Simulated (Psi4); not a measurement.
# C2H2N (SMILES [CH2]C#N): UMP2/cc-pVTZ, part 2 of 2

Psi4 1.11. The steps go on from the part before.

### Step 3. The singlet cation

Contents of c2h2n.inp:

```
memory 1.6 GB

molecule m {
  1 1
  C     -0.303900     0.342000    -0.317400
  C      0.458100    -0.524000     0.433100
  N      1.103000    -1.256900     1.068300
  H     -1.157100    -0.027100    -0.869600
  H     -0.050200     1.392300    -0.355600
  symmetry c1
}

set globals {
  basis cc-pVTZ
  reference rhf
  puream true
  e_convergence 1e-09
  d_convergence 1e-08
  scf_type pk
  num_frozen_docc 3
  mp2_type conv
}

result, w = energy("mp2", return_wfn=True)
```

On the command line:

```
$ psi4 c2h2n.inp c2h2n.out -n 1
```

c2h2n.out:

```text
Psi4 1.11 release

   => Loading Basis Set <=

    Name: CC-PVTZ
    Role: ORBITAL
    Keyword: BASIS

         ---------------------------------------------------------
                                   SCF
                              RHF Reference
                        1 Threads,   1525 MiB Core
         ---------------------------------------------------------

  ==> Geometry <==

    Molecular point group: c1
    Full point group: C1

    Geometry (in Angstrom), charge = 1, multiplicity = 1:

       Center              X                  Y                   Z               Mass
    ------------   -----------------  -----------------  -----------------  -----------------
         C           -0.705688008978     0.801999198137    -0.695050639321    12.000000000000
         C            0.056311991022    -0.064000801863     0.055449360679    12.000000000000
         N            0.701211991022    -0.796900801863     0.690649360679    14.003074004430
         H           -1.558888008978     0.432899198137    -1.247250639321     1.007825032230
         H           -0.451988008978     1.852299198137    -0.733250639321     1.007825032230

  Running in c1 symmetry.

  Rotational constants: A =      9.54690  B =      0.34602  C =      0.33392 [cm^-1]
  Rotational constants: A = 286208.86805  B =  10373.41697  C =  10010.59092 [MHz]
  Nuclear repulsion =   53.104677053252523

  Charge       = 1
  Multiplicity = 1
  Electrons    = 20
  Nalpha       = 10
  Nbeta        = 10

  ==> Algorithm <==

  SCF Algorithm Type is PK.
  DIIS enabled.
  MOM disabled.
  Fractional occupation disabled.
  Guess Type is SAD.
  Energy threshold   = 1.00e-09
  Density threshold  = 1.00e-08
  Integral threshold = 1.00e-12

  ==> Primary Basis <==

  Basis Set: CC-PVTZ
    Blend: CC-PVTZ
    Number of shells: 42
    Number of basis functions: 118
    Number of Cartesian functions: 135
    Spherical Harmonics?: true
    Max angular momentum: 3

  ==> Integral Setup <==

  Using in-core PK algorithm.
   Calculation information:
      Number of atoms:                   5
      Number of AO shells:              42
      Number of primitives:             94
      Number of atomic orbitals:       135
      Number of basis functions:       118

      Integral cutoff                 1.00e-12
      Number of threads:                 1

  Performing in-core PK
  Using 49301462 doubles for integral storage.
  We computed 403149 shell quartets total.
  Whereas there are 408156 unique shell quartets.

  ==> DiskJK: Disk-Based J/K Matrices <==

    J tasked:                  Yes
    K tasked:                  Yes
    wK tasked:                  No
    Memory [MiB]:             1144
    Schwarz Cutoff:          1E-12

  Minimum eigenvalue in the overlap matrix is 6.1071191075E-04.
  Reciprocal condition number of the overlap matrix is 1.0316789443E-04.
    Using symmetric orthogonalization.

  ==> Pre-Iterations <==

  SCF Guess: Superposition of Atomic Densities via on-the-fly atomic UHF (no occupation information).

   -------------------------
    Irrep   Nso     Nmo
   -------------------------
     A        118     118
   -------------------------
    Total     118     118
   -------------------------

  ==> Iterations <==

                        Total Energy        Delta E     RMS |[F,P]|

   @RHF iter SAD:  -130.26147587179364   -1.30261e+02   0.00000e+00
   @RHF iter   1:  -130.90026568081294   -6.38790e-01   2.96659e-03 DIIS/ADIIS
   @RHF iter   2:  -130.93638178995633   -3.61161e-02   2.74692e-03 DIIS/ADIIS
   @RHF iter   3:  -130.98351611033854   -4.71343e-02   3.65943e-04 DIIS/ADIIS
   @RHF iter   4:  -130.98549952860665   -1.98342e-03   1.04633e-04 DIIS/ADIIS
   @RHF iter   5:  -130.98571146577342   -2.11937e-04   4.98456e-05 DIIS
   @RHF iter   6:  -130.98578723915975   -7.57734e-05   2.79079e-05 DIIS
   @RHF iter   7:  -130.98582144647227   -3.42073e-05   1.50963e-05 DIIS
   @RHF iter   8:  -130.98583362771785   -1.21812e-05   3.96294e-06 DIIS
   @RHF iter   9:  -130.98583445967165   -8.31954e-07   1.08588e-06 DIIS
   @RHF iter  10:  -130.98583448756975   -2.78981e-08   2.65931e-07 DIIS
   @RHF iter  11:  -130.98583448868737   -1.11763e-09   6.12647e-08 DIIS
   @RHF iter  12:  -130.98583448874314   -5.57634e-11   1.10015e-08 DIIS
   @RHF iter  13:  -130.98583448874498   -1.84741e-12   1.80340e-09 DIIS
  Energy and wave function converged.

  ==> Post-Iterations <==

    Orbital Energies [Eh]
    ---------------------

    Doubly Occupied:

       1A    -15.918659     2A    -11.683478     3A    -11.567746
       4A     -1.526196     5A     -1.342750     6A     -1.038487
       7A     -0.976952     8A     -0.861199     9A     -0.769280
      10A     -0.764168

    Virtual:

      11A     -0.310837    12A     -0.096194    13A     -0.076410
      14A     -0.006992    15A      0.002118    16A      0.032075
      17A      0.070147    18A      0.172507    19A      0.208123
      20A      0.224575    21A      0.267482    22A      0.274313
      23A      0.349196    24A      0.351929    25A      0.377243
      26A      0.378777    27A      0.399386    28A      0.479947
      29A      0.527163    30A      0.540132    31A      0.555720
      32A      0.603886    33A      0.674001    34A      0.743088
      35A      0.781415    36A      0.865971    37A      0.899406
      38A      0.962470    39A      0.989281    40A      0.993611
      41A      1.128434    42A      1.201153    43A      1.214901
      44A      1.233401    45A      1.291022    46A      1.322454
      47A      1.334321    48A      1.416326    49A      1.657652
      50A      1.758539    51A      1.819706    52A      1.874203
      53A      2.042099    54A      2.077824    55A      2.170722
      56A      2.217724    57A      2.254380    58A      2.381031
      59A      2.449668    60A      2.546502    61A      2.562420
      62A      2.604409    63A      2.639777    64A      2.641931
      65A      2.738142    66A      2.743011    67A      2.839594
      68A      2.841583    69A      2.894471    70A      2.948585
      71A      2.968912    72A      2.987658    73A      3.002163
      74A      3.059849    75A      3.120521    76A      3.185171
      77A      3.196504    78A      3.286774    79A      3.387037
      80A      3.465492    81A      3.494332    82A      3.562764
      83A      3.580630    84A      3.599613    85A      3.735434
      86A      3.757393    87A      3.920775    88A      3.934471
      89A      3.965124    90A      3.977389    91A      4.030303
      92A      4.034583    93A      4.037157    94A      4.205994
      95A      4.319173    96A      4.442108    97A      4.566014
      98A      4.634221    99A      4.673162   100A      4.699291
     101A      4.732624   102A      4.795905   103A      4.852633
     104A      4.995067   105A      5.042035   106A      5.131524
     107A      5.212011   108A      5.252568   109A      5.347052
     110A      5.622520   111A      5.852737   112A      5.923124
     113A      6.172164   114A      6.190043   115A      6.501869
     116A      8.319222   117A     13.594812   118A     15.275510

    Final Occupation by Irrep:
              A
    DOCC [    10 ]
    NA   [    10 ]
    NB   [    10 ]

  @RHF Final Energy:  -130.98583448874498

   => Energetics <=

    Nuclear Repulsion Energy =             53.1046770532525230
    One-Electron Energy =                -275.2831956407571283
    Two-Electron Energy =                  91.1926840987596279
    Total Energy =                       -130.9858344887449846

Computation Completed

Properties will be evaluated at   0.000000,   0.000000,   0.000000 [a0]

Properties computed using the SCF density matrix

 Multipole Moments:

 ------------------------------------------------------------------------------------
     Multipole            Electronic (a.u.)      Nuclear  (a.u.)        Total (a.u.)
 ------------------------------------------------------------------------------------

 L = 1.  Multiply by 2.5417464519 to convert [e a0] to [Debye]
 Dipole X            :          0.5934889           -1.8871716           -1.2936827
 Dipole Y            :         -0.6744341            2.1446184            1.4701842
 Dipole Z            :          0.5844967           -1.8586655           -1.2741688
 Magnitude           :                                                    2.3363567

 ------------------------------------------------------------------------------------

	total time  =          6 seconds =       0.10 minutes
 MINTS: Wrapper to libmints.

   Calculation information:
      Number of threads:                 1
      Number of atoms:                   5
      Number of AO shells:              42
      Number of SO shells:              42
      Number of primitives:             94
      Number of atomic orbitals:       135
      Number of basis functions:       118

      Number of irreps:                  1
      Integral cutoff                 1.00e-12
      Number of functions per irrep: [ 118 ]

 OEINTS: Overlap, kinetic, potential, dipole, and quadrupole integrals
         stored in file 35.

      Computing two-electron integrals...done
      Computed 23767805 non-zero two-electron integrals.
        Stored in file 33.

  Module OCC Options:
  ----------------------------------------------------------------------------
  ACTIVE                        => (empty)
  BASIS_RELATIVISTIC            => (empty)
  BENCH                         => (empty)
  CACHELEVEL                    => (empty)
  CCL_ENERGY                    => (empty)
  CC_MAXITER                    => (empty)
  CC_TYPE                       => (empty)
  CEPA_OS_SCALE                 => (empty)
  CEPA_SOS_SCALE                => (empty)
  CEPA_SS_SCALE                 => (empty)
  CEPA_TYPE                     => (empty)
  CI_TYPE                       => (empty)
  CUBEPROP_BASIS_FUNCTIONS      => (empty)
  CUBEPROP_FILEPATH             => (empty)
  CUBEPROP_ISOCONTOUR_THRESHOLD => (empty)
  CUBEPROP_ORBITALS             => (empty)
  CUBEPROP_TASKS                => (empty)
  CUBIC_BASIS_TOLERANCE         => (empty)
  CUBIC_BLOCK_MAX_POINTS        => (empty)
  CUBIC_GRID_OVERAGE            => (empty)
  CUBIC_GRID_SPACING            => (empty)
  CUTOFF                        => (empty)
  DDX                           => (empty)
  DEBUG                         => (empty)
  DERTYPE                       => (empty)
  DF_BASIS_CC                   => (empty)
  DIE_IF_NOT_CONVERGED          => (empty)
  DIIS_MAX_VECS                 => (empty)
  DIIS_MIN_VECS                 => (empty)
  DKH_ORDER                     => (empty)
  DOCC                          => (empty)
  DO_DIIS                       => (empty)
  DO_LEVEL_SHIFT                => (empty)
  DO_SCS                        => (empty)
  DO_SOS                        => (empty)
  E3_SCALE                      => (empty)
  EA_POLES                      => (empty)
  EKT_EA                        => (empty)
  EKT_IP                        => (empty)
  EP_EA_POLES                   => (empty)
  EP_IP_POLES                   => (empty)
  EP_MAXITER                    => (empty)
  EXTERNAL_POTENTIAL_SYMMETRY   => (empty)
  E_CONVERGENCE                 => 1e-09           !
  FREEZE_CORE                   => (empty)
  FREEZE_CORE_POLICY            => (empty)
  FROZEN_DOCC                   => (empty)
  FROZEN_UOCC                   => (empty)
  INTEGRAL_PACKAGE              => (empty)
  IP_POLES                      => (empty)
  LEVEL_SHIFT                   => (empty)
  LITERAL_CFOUR                 => (empty)
  LS_THC_BASIS_TOLERANCE        => (empty)
  LS_THC_DF                     => (empty)
  LS_THC_PRUNING_SCHEME         => (empty)
  LS_THC_RADIAL_POINTS          => (empty)
  LS_THC_SPHERICAL_POINTS       => (empty)
  LS_THC_S_EPSILON              => (empty)
  LS_THC_WEIGHTS_TOLERANCE      => (empty)
  MAT_NUM_COLUMN_PRINT          => (empty)
  MAX_MOGRAD_CONVERGENCE        => (empty)
  MAX_RADIAL_MOMENT             => (empty)
  MBIS_D_CONVERGENCE            => (empty)
  MBIS_MAXITER                  => (empty)
  MBIS_PRUNING_SCHEME           => (empty)
  MBIS_RADIAL_POINTS            => (empty)
  MBIS_SPHERICAL_POINTS         => (empty)
  MOGRAD_DAMPING                => (empty)
  MOLDEN_WITH_VIRTUAL           => (empty)
  MO_MAXITER                    => (empty)
  MO_READ                       => (empty)
  MO_STEP_MAX                   => (empty)
  MO_WRITE                      => (empty)
  MP2_OS_SCALE                  => (empty)
  MP2_SOS_SCALE                 => (empty)
  MP2_SOS_SCALE2                => (empty)
  MP2_SS_SCALE                  => (empty)
  MP2_TYPE                      => CONV            !
  MP_TYPE                       => (empty)
  NAT_ORBS                      => (empty)
  NUM_FROZEN_DOCC               => 3               !
  NUM_FROZEN_UOCC               => (empty)
  NUM_GPUS                      => (empty)
  OCC_ORBS_PRINT                => (empty)
  OEPROP                        => (empty)
  OPT_METHOD                    => (empty)
  ORBITAL_OPTIMIZER_PACKAGE     => (empty)
  ORB_OPT                       => FALSE           !
  ORB_RESP_SOLVER               => (empty)
  ORTH_TYPE                     => (empty)
  OS_SCALE                      => (empty)
  PARENT_SYMMETRY               => (empty)
  PCG_BETA_TYPE                 => (empty)
  PCG_CONVERGENCE               => (empty)
  PCG_MAXITER                   => (empty)
  PCM                           => (empty)
  PE                            => (empty)
  PRINT                         => (empty)
  PRINT_NOONS                   => (empty)
  PROPERTIES                    => (empty)
  PROPERTIES_ORIGIN             => (empty)
  PUREAM                        => TRUE            !
  QC_MODULE                     => (empty)
  RAS1                          => (empty)
  RAS2                          => (empty)
  RAS3                          => (empty)
  RAS4                          => (empty)
  RELATIVISTIC                  => (empty)
  RELAXED                       => (empty)
  REMP_A                        => (empty)
  RESTRICTED_DOCC               => (empty)
  RESTRICTED_UOCC               => (empty)
  RMS_MOGRAD_CONVERGENCE        => (empty)
  R_CONVERGENCE                 => (empty)
  SCF_TYPE                      => PK              !
  SCREENING                     => (empty)
  SCS_TYPE                      => (empty)
  SOCC                          => (empty)
  SOS_TYPE                      => (empty)
  SPIN_SCALE_TYPE               => NONE            !
  SS_SCALE                      => (empty)
  SYMMETRIZE                    => (empty)
  TPDM_ABCD_TYPE                => (empty)
  WFN                           => (empty)
  WFN_TYPE                      => OMP2            !
  WRITER_FILE_LABEL             => (empty)
  ZORA_BASIS_TOLERANCE          => (empty)
  ZORA_NR_DEBUG                 => (empty)
  ZORA_PRUNING_SCHEME           => (empty)
  ZORA_RADIAL_POINTS            => (empty)
  ZORA_SPHERICAL_POINTS         => (empty)

 ==============================================================================
 ==============================================================================
 ==============================================================================

                             MP2

 ==============================================================================
 ==============================================================================
 ==============================================================================

	MO spaces per irreps...

	IRREP   FC    OCC   VIR  FV
	==============================
	   A     3     7   108    0
	==============================

	Memory is   1600 MB
	Cost of iabc is     96 MB
	Cost of abcd is   1032 MB
	Switching to the incore algorithm for iabc..
	Switching to the incore algorithm for abcd..

	Computing MP2 energy using SCF MOs (Canonical MP2)...
	==============================================================================
	Nuclear Repulsion Energy (a.u.)    :    53.10467705325252
	SCF Energy (a.u.)                  :  -130.98583448874498
	REF Energy (a.u.)                  :  -130.98583448874498
	Alpha-Alpha Contribution (a.u.)    :    -0.05408249858383
	Alpha-Beta Contribution (a.u.)     :    -0.35345678507895
	Beta-Beta Contribution (a.u.)      :    -0.05408249858383
	Scaled_SS Correlation Energy (a.u.):    -0.03605499905588
	Scaled_OS Correlation Energy (a.u.):    -0.42414814209474
	SCS-MP2 Total Energy (a.u.)        :  -131.44603762989559
	SOS-MP2 Total Energy (a.u.)        :  -131.40998263083972
	SCSN-MP2 Total Energy (a.u.)       :  -131.17620488376005
	SCS-MP2-VDW Total Energy (a.u.)    :  -131.49234167222988
	SOS-PI-MP2 Total Energy (a.u.)     :  -131.48067398785551
	MP2 Correlation Energy (a.u.)      :    -0.46162178224660
	MP2 Total Energy (a.u.)            :  -131.44745627099158
	==============================================================================

	total time  =          3 seconds =       0.05 minutes

    Psi4 run time: 0:00:11.25
```

Run time: 13 s. Hardware: 1 thread of Intel Xeon 6975P-C (Granite Rapids), shared host; peak memory 0.98 GiB.

### Step 4. What came out

The summary covers parts 1 to 2.

At UMP2/cc-pVTZ, 3 core orbitals frozen:

```
                                                                 quantity          value
                                              doublet C2H2N: total energy  -131.80952 Eh
doublet C2H2N: HOMO energy (Hartree–Fock orbitals) (highest over α and β)      -11.51 eV
 doublet C2H2N: LUMO energy (Hartree–Fock orbitals) (lowest over α and β)        1.49 eV
               doublet C2H2N: correlation energy (3 core orbitals frozen)     -457.3 mEh
                         doublet C2H2N: ⟨S²⟩ of the reference determinant          0.932
                                             singlet cation: total energy  -131.44746 Eh
                      singlet cation: HOMO energy (Hartree–Fock orbitals)      -20.79 eV
                      singlet cation: LUMO energy (Hartree–Fock orbitals)       -8.46 eV
                    singlet cation: HOMO–LUMO gap (Hartree–Fock orbitals)       12.34 eV
              singlet cation: correlation energy (3 core orbitals frozen)     -461.6 mEh
                       vertical ionisation energy (to the singlet cation)       9.852 eV
```

What this shows: The vertical ionisation energy comes to 9.85 eV (951 kJ/mol). Only the singlet of the ionised species was computed; a triplet could lie lower. ⟨S²⟩ (doublet C2H2N) is 0.93 where a pure doublet has 0.75: the reference is spin-contaminated.
